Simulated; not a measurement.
Input file for the program: R-wB97M-V/def2-TZVPPD on CH6Si (SMILES C[SiH3]) with ghost functions, monomers drawn apart or pushed together. Files ending in .json are basis or fitting sets from the Basis Set Exchange.

Input:
```yaml
crystal:
  periodic: [false, false, false]
  atoms:
    - {symbol: C, position_ang: [-1.10653353, -0.18088746, 8.59463286]}
    - {symbol: Si, position_ang: [-0.44621709, -0.05933806, 6.84038921]}
    - {symbol: H, position_ang: [-1.02122388, 0.77741517, 9.11062742]}
    - {symbol: H, position_ang: [-0.54975849, -0.92299357, 9.17009002]}
    - {symbol: H, position_ang: [-2.15858547, -0.47249303, 8.59795317]}
    - {symbol: H, position_ang: [-1.22282265, 0.94737308, 6.07678537]}
    - {symbol: H, position_ang: [-0.58090381, -1.36920693, 6.15800888]}
    - {symbol: H, position_ang: [0.98009951, 0.33635795, 6.85231723]}
basis:
  gaussian:
    orbitals: def2-TZVPPD.json
    ghost_atoms:
      - {symbol: C, position_ang: [-0.14707147, -0.13374257, 0.50805806]}
      - {symbol: F, position_ang: [1.00170528, 0.15184835, 1.23919335]}
      - {symbol: H, position_ang: [-0.85898524, 0.68063974, 0.64403327]}
      - {symbol: H, position_ang: [0.12510908, -0.22828369, -0.54367246]}
      - {symbol: H, position_ang: [-0.57109689, -1.06838944, 0.87567335]}
hamiltonian:
  xc: {name: wB97M-V}
scf: {lower_state_search: off}
```

### Question
What total energy does the run end on?

### Answer
-331.1674 hartree.

### Question
How many basis functions does it have, and what does it roughly cost on one machine?

### Answer
315 functions; roughly 5 core-seconds.
